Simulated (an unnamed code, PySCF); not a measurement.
Pair of molecules: HF (SMILES F) (first 2 atoms) with CH4 (SMILES C); geometry from B3LYP-D3(BJ)/def2-TZVP, rigid monomers moved along the line of their centres of mass till H2···C3 is 3.21 Å.
(charge 0, multiplicity 1):
```xyz
7

F     -0.30931    -0.02403    -0.31729
H     -0.24904    -0.01130     0.60756
C      0.03532    -0.03473     3.80508
H     -0.16795     0.98164     3.46529
H      0.11274    -0.02811     4.89074
H     -0.77954    -0.70047     3.51819
H      0.97823    -0.39093     3.38913
```

Interaction energies are E(AB) − E(A) − E(B) at the monomers' geometry in the complex; basis-set methods are counterpoise corrected.

Cores are frozen in the correlated methods. CBS(a, b) extrapolates the correlation energy as X⁻³ and adds the Hartree–Fock energy of set b.

Codes used: unnamed code (Gaussian basis) for Hartree–Fock, density functionals and correlated methods; PySCF for the dispersion terms. Values without a source in brackets are computed.

PBE/def2-TZVPPD gives -2.8 kJ/mol for the interaction energy.

**Question.** How do the other levels lie against it? Give each less PBE: PBE-D3(BJ)/def2-TZVPPD, r2SCAN/def2-TZVPPD, B3LYP/def2-TZVPPD, wB97M-V/def2-TZVPPD, MP2/CBS(aug-cc-pVDZ, aug-cc-pVTZ), CCSD(T)/CBS(aug-cc-pVDZ, aug-cc-pVTZ).

**Answer.** PBE-D3(BJ)/def2-TZVPPD -1.0; r2SCAN/def2-TZVPPD 0.0; B3LYP/def2-TZVPPD 1.2; wB97M-V/def2-TZVPPD 0.0; MP2/CBS(aug-cc-pVDZ, aug-cc-pVTZ) 0.0; CCSD(T)/CBS(aug-cc-pVDZ, aug-cc-pVTZ) -0.1 kJ/mol. 3 of 6 lie above PBE; the widest gap is to B3LYP/def2-TZVPPD.

The unnamed code is an electronic-structure program.
